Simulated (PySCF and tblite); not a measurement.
C₄H₈, numbered as in [CH2:1]=[CH:2][CH2:3][CH3:4]. Level: PBE0-D3(BJ)/def2-TZVP (IEF-PCM, chloroform)//PBE0-D3(BJ)/def2-SVP, thermal terms from GFN2-xTB, symmetry numbers and mirror pairs counted. Conformers within 3 kcal/mol (GFN2-xTB free energy) were kept, 8 at most. GIAO shieldings: WP04/pcSseg-1 (IEF-PCM, chloroform). Couplings: B3LYP/pcJ-1 (gas phase; spin-dipole term only for pairs with B, N, F, Si or P). Shifts are against TMS (¹H), TMS (¹³C) at the same level. (PySCF 2.14, tblite 0.8.)

Torsions listed: C1–C2–C3–C4. Of a mirror pair one member is shown.

Two conformers hold nearly all the population. I: -120°; δ(C4) = 18.44 ppm. II: 0°; δ(C4) = 13.41 ppm. The average over the ensemble at 298.15 K is 16.94 ppm.

Q: What populations and free-energy difference follow from a two-state model?

A: p(I) = (16.94 − 13.41)/(18.44 − 13.41) = 0.70, so K = p(II)/p(I) = 0.42 and G(II) − G(I) = −RT ln K = 0.51 kcal/mol. One of the two counts twice, as a mirror pair, which this difference holds. The weights computed directly are 70.1 % and 29.9 %.

The run behind this (12 atoms in its input) took 47 s (wall time) on one thread of Arm Neoverse V2. The host was shared, so the time is rough.
